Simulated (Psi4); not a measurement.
# C3H5F (allyl fluoride): B3LYP/def2-SVP

What is the vertical ionisation energy of C3H5F (allyl fluoride) at B3LYP/def2-SVP? 

The calculation is run with Psi4 1.11.

2 further runs of the same task are left out: 2 set aside as unsound or not needed.

**1. Starting point**

The species is C3H5F (9 atoms), meant as a singlet with charge 0. SMILES: `C=CCF`. The coordinates come from a PBE0-D4/def2-TZVP relaxation. This is one conformer, not always the lowest.

Bond lengths: C1–C2 1.324 Å, C2–C3 1.486 Å, C3–F4 1.387 Å, C1–H5 1.084 Å, C1–H6 1.086 Å, C2–H7 1.087 Å, C3–H8 1.096 Å, C3–H9 1.094 Å. Some angles: C1–C2–C3 123.6°, C2–C3–F4 110.3°, C1–C2–H7 120.6°, C3–C2–H7 115.9°, C2–C1–H5 121.7°, C2–C1–H6 121.3°, C2–C3–H8 111.1°, C2–C3–H9 111.2°, F4–C3–H8 106.9°, F4–C3–H9 108.2°.

**2. Energy and gradient at B3LYP/def2-SVP**

Input file calc.py:

```python
import psi4

psi4.set_memory('1600 MB')
psi4.set_num_threads(1)
psi4.core.set_output_file('psi4.out', False)

molecule = psi4.geometry("""
C
C 1 1.324191
C 2 1.48608 1 123.55492
F 3 1.387265 2 110.3456 1 126.14046
H 1 1.08355 2 121.72294 3 177.89256
H 1 1.085759 5 116.94543 2 179.63325
H 2 1.087109 1 120.55705 5 -0.9041
H 3 1.095791 4 106.90686 2 -120.88558
H 3 1.093755 8 108.98446 4 116.71624
symmetry c1
""")

options = {'basis': 'def2-SVP', 'puream': True, 'e_convergence': 1e-09, 'd_convergence': 1e-08, 'scf_type': 'pk', 'dft_radial_points': 99, 'dft_spherical_points': 590}
psi4.set_options(options)

energy_value, wavefunction = psi4.gradient('b3lyp', molecule=molecule, return_wfn=True)
psi4.oeprop(wavefunction, 'LOWDIN_CHARGES', 'WIBERG_LOWDIN_INDICES', 'MAYER_INDICES', title='B3LYP')
print('gradient / Eh bohr^-1')
print(energy_value.np.round(6))
print(f'energy = {wavefunction.energy():.10f} Eh')
for k, v in sorted(psi4.core.scalar_variables().items()):
    print(f'{k:45s} {v:18.10f}')
```

Run with:

```console
$ python calc.py
```

psi4.out:

```text
[...]
  Running in c1 symmetry.
[...]
  Nuclear repulsion =  114.580614677986730
[...]
  Multiplicity = 1
[...]
  Nalpha       = 16
  Nbeta        = 16
[...]
    Number of basis functions: 81
[...]
   @RKS iter   1:  -216.73927919254385   -3.03840e-01   7.85550e-03 DIIS/ADIIS
[...]
   @RKS iter  11:  -216.97214401556710   -1.25056e-12   4.35727e-09 DIIS
[...]
    Orbital Energies [Eh]
    ---------------------
    Doubly Occupied:
       1A    -24.656653     2A    -10.260917     3A    -10.197913
       4A    -10.196486     5A     -1.160640     6A     -0.793689
       7A     -0.681846     8A     -0.573170     9A     -0.504597
      10A     -0.487370    11A     -0.472089    12A     -0.433807
      13A     -0.389546    14A     -0.341163    15A     -0.335165
      16A     -0.282899
[...]
  @RKS Final Energy:  -216.97214401556710
   => Energetics <=
    Nuclear Repulsion Energy =            114.5806146779867305
    One-Electron Energy =                -522.9662566284964669
    Two-Electron Energy =                 214.5276894506312715
    DFT Exchange-Correlation Energy =     -23.1141915156886277
    Empirical Dispersion Energy =           0.0000000000000000
    VV10 Nonlocal Energy =                  0.0000000000000000
    Total Energy =                       -216.9721440155670962
[...]
 Multipole Moments:
 ------------------------------------------------------------------------------------
     Multipole            Electronic (a.u.)      Nuclear  (a.u.)        Total (a.u.)
 ------------------------------------------------------------------------------------
 L = 1.  Multiply by 2.5417464519 to convert [e a0] to [Debye]
 Dipole X            :          2.4530510           -2.9708232           -0.5177721
 Dipole Y            :         -1.2643061            1.3094497            0.0451436
 Dipole Z            :          4.2605253           -4.7244044           -0.4638791
 Magnitude           :                                                    0.6966418
[...]
  -Total Gradient:
     Atom            X                  Y                   Z
    ------   -----------------  -----------------  -----------------
       1        0.000124930096    -0.001006393461     0.006373206984
       2        0.000758298347     0.001828927264    -0.005138630630
       3       -0.006687620004    -0.000890602419    -0.005377939618
       4       -0.001518730125    -0.000260216066    -0.001689846940
       5        0.000049191961    -0.005787653032     0.003997169611
       6       -0.000071053549     0.005477769027     0.003901739481
       7        0.000085648622    -0.005523631719    -0.003688671589
       8        0.006433048455     0.000776411236    -0.002495333361
       9        0.000822695479     0.005381112442     0.004119942282
[...]
```

The script printed:

```text
gradient / Eh bohr^-1
[[ 1.250e-04 -1.006e-03  6.373e-03]
 [ 7.580e-04  1.829e-03 -5.139e-03]
 [-6.688e-03 -8.910e-04 -5.378e-03]
 [-1.519e-03 -2.600e-04 -1.690e-03]
 [ 4.900e-05 -5.788e-03  3.997e-03]
 [-7.100e-05  5.478e-03  3.902e-03]
 [ 8.600e-05 -5.524e-03 -3.689e-03]
 [ 6.433e-03  7.760e-04 -2.495e-03]
 [ 8.230e-04  5.381e-03  4.120e-03]]
energy = -216.9721440156 Eh
CURRENT ENERGY                                   -216.9721440156
CURRENT REFERENCE ENERGY                         -216.9721440156
DD SOLVATION ENERGY                                 0.0000000000
DFT FUNCTIONAL TOTAL ENERGY                      -216.9721440156
DFT TOTAL ENERGY                                 -216.9721440156
DFT VV10 ENERGY                                     0.0000000000
DFT XC ENERGY                                     -23.1141915157
GRID ELECTRONS ALPHA                               16.0000002733
GRID ELECTRONS BETA                                16.0000002733
GRID ELECTRONS TOTAL                               32.0000005466
NUCLEAR REPULSION ENERGY                          114.5806146780
ONE-ELECTRON ENERGY                              -522.9662566285
PCM POLARIZATION ENERGY                             0.0000000000
PE ENERGY                                           0.0000000000
SCF ITERATION ENERGY                             -216.9721440156
SCF ITERATIONS                                     11.0000000000
SCF TOTAL ENERGY                                 -216.9721440156
TWO-ELECTRON ENERGY                               214.5276894506
XC GRID RADIAL POINTS                              99.0000000000
XC GRID SPHERICAL POINTS                          590.0000000000
XC GRID TOTAL POINTS                           497500.0000000000
```

Wall time 16 s (1 thread of AMD EPYC 9R14 (Zen 4), shared host); peak memory 0.83 GiB.

**3. The doublet cation: the energy at UB3LYP/def2-SVP**

Input file input.dat:

```
memory 1.6 GB

molecule geom {
  1 2
  C     -1.09226170     2.12121757    -1.14895348
  C      0.66612846     0.40704701    -0.66782921
  C      0.37889009    -1.61155844     1.26328191
  F      0.81352710    -3.96502335     0.19331898
  H     -0.79840929     3.60786512    -2.52599691
  H     -2.89449351     2.10515490    -0.16837460
  H      2.45626602     0.43595982    -1.67524221
  H      1.75706735    -1.38101185     2.79150343
  H     -1.52463104    -1.61061358     2.06868319
  units bohr
  symmetry c1
}

set {
  reference            uks
  puream               true
  e_convergence        1e-09
  d_convergence        1e-08
  scf_type             pk
  dft_radial_points    99
  dft_spherical_points 590
  maxiter              200
}

energy_value = energy('b3lyp/def2-SVP')
```

Run with:

```console
$ psi4 -i input.dat -o output.dat -n 1
```

output.dat:

```text
[...]
  Running in c1 symmetry.
[...]
  Nuclear repulsion =  114.580608380919870
[...]
  Multiplicity = 2
[...]
  Nalpha       = 16
  Nbeta        = 15
[...]
    Number of basis functions: 81
[...]
   @UKS iter   1:  -216.37471544248504    6.07230e-02   7.10449e-03 DIIS/ADIIS
[...]
   @UKS iter  16:  -216.58942998841562   -2.47269e-12   6.41788e-09 DIIS
[...]
   @S^2 Observed:                7.524525169E-01
[...]
    Orbital Energies [Eh]
    ---------------------
    Alpha Occupied:
       1A    -24.898486     2A    -10.516206     3A    -10.515413
       4A    -10.506700     5A     -1.396901     6A     -1.102722
       7A     -0.951051     8A     -0.842546     9A     -0.770957
      10A     -0.740685    11A     -0.727096    12A     -0.697355
      13A     -0.653864    14A     -0.609305    15A     -0.581793
      16A     -0.570558
    Alpha Virtual:
      17A     -0.307841    18A     -0.135958    19A     -0.129313
      20A     -0.109268    21A     -0.079052    22A     -0.066753
      23A     -0.058226    24A      0.023968    25A      0.094296
[...]
  @UKS Final Energy:  -216.58942998841562
   => Energetics <=
    Nuclear Repulsion Energy =            114.5806083809198697
    One-Electron Energy =                -514.4911849098784842
    Two-Electron Energy =                 206.1668475355893406
    DFT Exchange-Correlation Energy =     -22.8457009950463785
    Empirical Dispersion Energy =           0.0000000000000000
    VV10 Nonlocal Energy =                  0.0000000000000000
    Total Energy =                       -216.5894299884156169
[...]
 Multipole Moments:
 ------------------------------------------------------------------------------------
     Multipole            Electronic (a.u.)      Nuclear  (a.u.)        Total (a.u.)
 ------------------------------------------------------------------------------------
 L = 1.  Multiply by 2.5417464519 to convert [e a0] to [Debye]
 Dipole X            :          0.9454560           -1.3622171           -0.4167611
 Dipole Y            :         -3.4114409            5.5635043            2.1520634
 Dipole Z            :         -0.3000934            0.2285317           -0.0715616
 Magnitude           :                                                    2.1932141
[...]
```

Run time: 29 s. Hardware: 1 thread of AMD EPYC 9R14 (Zen 4), shared host; peak memory 0.84 GiB.

**4. Results**

At B3LYP/def2-SVP:

| quantity | value |
| --- | --- |
| singlet C3H5F: total energy | -216.97214 Eh |
| singlet C3H5F: dipole moment | 1.77 D |
| singlet C3H5F: HOMO energy | -7.70 eV |
| singlet C3H5F: LUMO energy | -0.21 eV |
| singlet C3H5F: HOMO–LUMO gap | 7.49 eV |
| singlet C3H5F: largest force on an atom | 0.444 eV/Å |
| doublet cation: total energy | -216.58943 Eh |
| doublet cation: HOMO energy (highest over α and β) | -15.39 eV |
| doublet cation: LUMO energy (lowest over α and β) | -13.09 eV |
| doublet cation: ⟨S²⟩ | 0.752 |
| vertical ionisation energy (to the doublet cation) | 10.414 eV |

The vertical ionisation energy comes to 10.41 eV (1005 kJ/mol). The largest force (singlet C3H5F) is 0.44 eV/Å: the shape isn't a stationary point for this species at this level. The negative HOMO energy of the first species, 7.70 eV, lies 2.72 eV below that difference.
